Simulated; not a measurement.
Reaction: C2H4O (SMILES CC=O) → C2H3O (SMILES O=[C]C, doublet) + H (doublet) (the C-H bond breaks)
Each species at its own B3LYP-D3(BJ)/def2-TZVP minimum.

Total energies in hartree. Open shells are spin-unrestricted; no spin-orbit coupling. Cores are frozen in correlated methods. No relativity. For partners of very few electrons the exact lower level stands in for a higher one.

```csv
species,HF/cc-pVTZ,CCSD(T)/cc-pVTZ,HF/cc-pVQZ,CCSD(T)/cc-pVQZ,CCSD(T)/cc-pVDZ,CCSDT(Q)/cc-pVDZ
"1: C2H4O (acetaldehyde, SMILES CC=O)",-152.97485,-153.58619,-152.98627,-153.63326,-153.42847,-153.43043
"2: C2H3O (SMILES C[C]=O, doublet)",-152.35621,-152.93577,-152.36765,-152.98170,-152.78454,-152.78679
3: H (doublet),-0.49981,-0.49981,-0.49995,-0.49995,-0.49928,-0.49928
```

**Question.** Work out the bond dissociation energy (enthalpy at 298 K, B3LYP-D3(BJ) rigid-rotor harmonic-oscillator terms) in kcal/mol: take Hartree-Fock from cc-pVQZ, extrapolate the CCSD(T) correlation energy as X^-3 (X = 3, 4), and add CCSDT(Q) - CCSD(T) in cc-pVDZ. The further terms named in the bracket sum to -0.00981 hartree. 1 hartree = 627.51 kcal/mol.

**Answer.** 
Species 1: correlation (64·(-0.64699) - 27·(-0.61134))/37 = -0.67300; step -0.00196; E1 = -152.98627 + (-0.67300) + (-0.00196) = -153.66123
Species 2: correlation (64·(-0.61405) - 27·(-0.57956))/37 = -0.63922; step -0.00225; E2 = -152.36765 + (-0.63922) + (-0.00225) = -153.00912
Species 3: correlation (64·(0.00000) - 27·(0.00000))/37 = 0.00000; step +0.00000; E3 = -0.49995 + (0.00000) + (+0.00000) = -0.49995
-1·E1 +1·E2 +1·E3 -0.00981 = 0.14235 hartree = 89.3 kcal/mol. From measured enthalpies of formation at 298 K: 89.3 kcal/mol (Active Thermochemical Tables 1.112 (ions: stationary electron), as tabulated in the package chemicals). The calculations leave out spin-orbit terms. The composite differs from it by +0.0 kcal/mol; core, relativistic and spin-orbit terms are not in it.
